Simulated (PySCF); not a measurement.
Ionisation of 2-propanethiol

System: 2-propanethiol, `CC(C)S` (C3H8S). Numbering: `[CH3:1][CH:2]([CH3:3])[SH:4]`

These are calculated values, ωB97X-D3(BJ)/ma-def2-TZVP in PySCF (grid level 2) at geometries from PBE0-D3(BJ)/def2-SVP. The prefix ma- adds one diffuse s and one diffuse p function on all atoms but H. Zero-point and thermal terms (298.15 K, 1 bar) come from unscaled PBE0-D3(BJ)/def2-SVP harmonic frequencies, with soft modes damped to free rotors in the entropy.

Frontier levels of the parent: HOMO -9.24 eV, LUMO 1.14 eV.

Oxidation to the radical cation:
- Vertical ionisation energy (electronic): 9.22 eV
- Adiabatic ionisation energy (with zero-point energy): 9.11 eV
- Adiabatic, electronic part: 9.16 eV
- Vertical gap at the product's structure: 9.07 eV
- Inner reorganisation energy (four-point): 154 meV
- Relaxation of product / of parent: 60 / 94 meV
- ⟨S²⟩ of the product: 0.755
- Largest spin populations: S4 0.95
- Largest changes of atomic charge: S4 0.68, H (on S4) 0.09
- Distances that move most (Å): C2–S4 1.832 → 1.809; S4–H 1.352 → 1.364; C2–H 1.104 → 1.116; C2–C3 1.520 → 1.531
- Potential in water: 6.56 V absolute, 2.05 V against Fc+/Fc computed at 4.52 V (solvation -14 → -257 kJ/mol)

Solvents are IEF-PCM continua (electrostatics only, gas-phase structures); absolute potentials refer to an electron at rest in vacuum. Fc+/Fc in water, 4.52 V, is ωB97X-D3(BJ)/ma-def2-TZVP on PBE0-D3(BJ)/def2-SVP structures with GFN2-xTB thermal terms. Benchmark calculations put it near 5.0 V in acetonitrile and DMSO, so it is about 0.5 V low, and the value against it can read up to that much too high.

Measured values (NIST Chemistry WebBook, evaluated or the median of agreeing entries): adiabatic ionisation energy 9.15 eV (computed 9.11, difference -0.04).

Hardware: 1 thread of Intel Xeon Platinum 8488C, shared with other jobs. Command: `OMP_NUM_THREADS=1 python redox_run.py task.json out`. Structures, frequencies and single points: 11 min.

Differences come from unrounded values, so a last digit can differ from that of the printed terms.
